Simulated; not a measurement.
Job for the program: R-CCSD(T)/aug-cc-pVQZ on HF (SMILES F) with ghost functions, monomers drawn apart or pushed together.

Input:
```yaml
crystal:
  periodic: [false, false, false]
  atoms:
    - {symbol: F, position_ang: [0.40323308, -0.14720807, 2.66904839]}
    - {symbol: H, position_ang: [1.07811250, -0.78397965, 2.66636582]}
basis:
  gaussian:
    orbitals: aug-cc-pVQZ
    ghost_atoms:
      - {symbol: F, position_ang: [-0.08442001, 0.71660412, -0.14915627]}
      - {symbol: H, position_ang: [-0.04780698, 0.55089004, 0.76703706]}
magnetization: {spin_polarized: false}
correlation: {method: ccsd_t, electrons: outside_noble_gas}
scf: {lower_state_search: off}
```

Task: Give the final energy of this run.

Result: -100.3774 hartree (reference determinant -100.0680, T1 diagnostic 0.009).

Task: How many basis functions does it have, and what does it roughly cost on one machine?

Result: 252 functions; about 60 core-seconds (a rough figure).
